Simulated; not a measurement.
Isomers of C$_{3}$H$_{5}$NO, relaxed with PBE0-D4/def2-TZVP; electronic energies, one conformer each and not always the lowest. Functionals use def2-TZVPP; CBS adds triple-zeta CCSD(T) − MP2 to the MP2 limit of def2-TZVPP and def2-QZVPP.

Problem. Order them by energy at frozen-core CCSD(T)/CBS, lowest first. (Estimate.)
A. `CC(O)C#N`
B. `N=C1CCO1`
C. `C1=NCCO1`
D. `C1=NCOC1`
E. `CCOC#N`
F. `CC1(O)C=N1`
G. `C=C1NCO1`
H. `OC1=CNC1`

Solution. A (0.0 kcal/mol), C (3.2 kcal/mol), D (10.9 kcal/mol), B (12.7 kcal/mol), E (14.0 kcal/mol), G (30.9 kcal/mol), F (34.3 kcal/mol), H (37.4 kcal/mol).

Problem. How do MP2/CBS(def2), ωB97M-V, r2SCAN-D4, B2PLYP place them (kcal/mol, against `CC(O)C#N`)? (Best estimate.)

Solution. Computed: 
```csv
isomer,MP2/CBS(def2),ωB97M-V,r2SCAN-D4,B2PLYP
`C1=NCCO1`,5.1,1.5,-1.7,3.9
`C1=NCOC1`,13.4,9.2,7.1,12.0
`OC1=CNC1`,38.2,36.0,33.7,39.4
`C=C1NCO1`,32.9,27.2,24.4,30.9
`CC1(O)C=N1`,34.3,33.0,30.8,36.1
`CCOC#N`,14.6,12.8,10.7,12.0
`N=C1CCO1`,14.4,9.5,6.5,12.6
```

Wall times of runs on species here (10 atoms): PBE0-D4/def2-TZVPP single point (8 runs), 1.3 to 3.6 s each; PBE0-D4/def2-TZVP vibrational analysis (8 runs), 64 s to 3.1 min each. They ran on 2 threads of various AMD EPYC and Arm Neoverse processors. The hosts were shared, and the program was a development build.
